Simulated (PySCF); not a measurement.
**BF (13768-60-0) at RPA/STO-3G**

Aim: the vertical singlet–triplet gap of BF (13768-60-0) at RPA/STO-3G, from 2 runs. The job is set up through a Python script.

The results are computed with PySCF 2.14.0.

## 1. Starting point

The species is BF (2 atoms), typed as a singlet with charge 0. As SMILES, `[B]F`. Geometry: relaxed at PBE0-D4/def2-TZVP.

Bond lengths: B1–F2 1.263 Å.

## 2. The energy at RPA/STO-3G

File calc.py:

```python
from pyscf import gto
from pyscf.gw.rpa import RPA

mol = gto.M(
    atom=[
    ('B', (0.000000, -0.000000, -0.009350)),
    ('F', (-0.000000, 0.000000, 1.253740)),
],
    max_memory=1860,
    verbose=3,
    basis='sto-3g',
)

hf = mol.RHF()
hf.conv_tol = 1e-10
hf.kernel()
if not hf.converged:
    hf = hf.newton().run(hf.mo_coeff, hf.mo_occ)

rpa = RPA(hf, frozen=2)
rpa.kernel()
e_exx = hf.e_tot
e_tot = e_exx + rpa.e_corr
print('Final energy', e_tot)
```

The run is started by

```console
$ OMP_NUM_THREADS=1 python calc.py
```

Log:

```text
converged SCF energy = -122.35613445426
E(RPA) = -122.430150978439  E_corr = -0.0715588270492288  E_hf = -122.35859215139
Final energy -122.4276932813094
```

Run time: 0.66 s. Hardware: 1 thread of Intel Xeon Platinum 8375C at 2.90GHz (Ice Lake), shared host; peak memory 0.12 GiB.

## 3. The triplet

File calc.py:

```python
from pyscf import gto
from pyscf.gw.urpa import URPA

system = gto.M(
    atom='''
B      0.000000     0.000000    -0.009350
F      0.000000     0.000000     1.253740
''',
    max_memory=1860,
    spin=2,
    charge=0,
    basis='sto-3g',
    verbose=4,
)

mf = system.UHF()
mf.conv_tol = 1e-10
mf.kernel()
if not mf.converged:
    mf = mf.newton().run(mf.mo_coeff, mf.mo_occ)

rpa = URPA(mf, frozen=2)
rpa.kernel()
e_exx = mf.e_tot
energy = e_exx + rpa.e_corr
print('E(%s) = %.9f' % ('RPA', energy))
```

The run is started by

```console
$ OMP_NUM_THREADS=1 python calc.py
```

Log:

```text
PySCF version 2.14.0

[INPUT] num. atoms = 2
[INPUT] num. electrons = 14
[INPUT] charge = 0
[INPUT] spin (= nelec alpha-beta = 2S) = 2
[INPUT] symmetry False subgroup None
[INPUT] Mole.unit = angstrom
[INPUT] Symbol           X                Y                Z      unit          X                Y                Z       unit  Magmom
[INPUT]  1 B      0.000000000000   0.000000000000  -0.009350000000 AA    0.000000000000   0.000000000000  -0.017668939265 Bohr   0.0
[INPUT]  2 F      0.000000000000   0.000000000000   1.253740000000 AA    0.000000000000   0.000000000000   2.369225231412 Bohr   0.0

nuclear repulsion = 18.8529514851673
number of shells = 6
number of NR pGTOs = 30
number of NR cGTOs = 10
basis = sto-3g
ecp = {}

******** <class 'pyscf.scf.uhf.UHF'> ********
method = UHF
initial guess = minao
damping factor = 0
level_shift factor = 0
DIIS = <class 'pyscf.scf.diis.CDIIS'>
diis_start_cycle = 1
diis_space = 8
diis_damp = 0
SCF conv_tol = 1e-10
SCF conv_tol_grad = None
SCF max_cycles = 50
direct_scf = True
direct_scf_tol = 1e-13
number electrons alpha = 8  beta = 6
Set gradient conv threshold to 1e-05
init E= -122.349387271561

[... the frontier-level lines of each cycle are left out ...]



cycle= 1 E= -122.216106788846  delta_E= 0.133  |g|= 0.209  |ddm|= 1.65
cycle= 2 E= -122.257798005466  delta_E= -0.0417  |g|= 0.0653  |ddm|= 0.376
cycle= 3 E= -122.262804328985  delta_E= -0.00501  |g|= 0.0294  |ddm|= 0.103
cycle= 4 E= -122.264455435952  delta_E= -0.00165  |g|= 0.0114  |ddm|= 0.0819
cycle= 5 E= -122.264740154982  delta_E= -0.000285  |g|= 0.00336  |ddm|= 0.0377
cycle= 6 E= -122.264770410295  delta_E= -3.03e-05  |g|= 0.00112  |ddm|= 0.0136
cycle= 7 E= -122.264773058995  delta_E= -2.65e-06  |g|= 0.000359  |ddm|= 0.00313
cycle= 8 E= -122.264773454541  delta_E= -3.96e-07  |g|= 3.05e-05  |ddm|= 0.00164
cycle= 9 E= -122.264773456548  delta_E= -2.01e-09  |g|= 6.78e-06  |ddm|= 0.000121
cycle= 10 E= -122.264773456629  delta_E= -8.06e-11  |g|= 1.53e-06  |ddm|= 1.9e-05
Extra cycle  E= -122.264773456631  delta_E= -2.07e-12  |g|= 5.29e-07  |ddm|= 2.21e-06
converged SCF energy = -122.264773456631  <S^2> = 2.0100484  2S+1 = 3.0066915

******** <class 'pyscf.gw.urpa.URPA'> ********
nocc = (np.int64(6), np.int64(4)), nmo = (8, 8)
frozen orbitals 2
mem_avail = 1733.86  mem_blk = 0.00  auxlen = 96

******** <class 'pyscf.df.df.DF'> ********
auxbasis = auxmol.basis = {'F': 'def2-svp-ri', 'B': 'def2-svp-ri'}
Lowest orbital energy difference: ( 4.6865e-01,  7.4773e-01)
E(URPA) = -122.313112444508  E_corr = -0.0461654036712907  E_hf = -122.266947040837
E(RPA) = -122.310938860
```

Wall time 0.66 s (1 thread of Intel Xeon Platinum 8375C at 2.90GHz (Ice Lake), shared host); peak memory 0.12 GiB.

## 4. Outcome

At RPA/STO-3G, 2 core orbitals frozen:

```
                                                           quantity          value
                                              singlet: total energy  -122.42769 Eh
                      singlet: dipole moment (Hartree–Fock density)         1.10 D
                       singlet: HOMO energy (Hartree–Fock orbitals)       -7.61 eV
                       singlet: LUMO energy (Hartree–Fock orbitals)        8.93 eV
                     singlet: HOMO–LUMO gap (Hartree–Fock orbitals)       16.54 eV
                          singlet: RPA correlation energy (valence)      -71.6 mEh
                                              triplet: total energy  -122.31094 Eh
                      triplet: dipole moment (Hartree–Fock density)         0.71 D
triplet: HOMO energy (Hartree–Fock orbitals) (highest over α and β)       -4.71 eV
 triplet: LUMO energy (Hartree–Fock orbitals) (lowest over α and β)        6.75 eV
                          triplet: RPA correlation energy (valence)      -46.2 mEh
                                                      triplet: ⟨S²⟩          2.010
                   vertical energy of the triplet above the singlet       3.177 eV
```

At this shape the triplet lies 3.18 eV (73 kcal/mol) above the singlet.
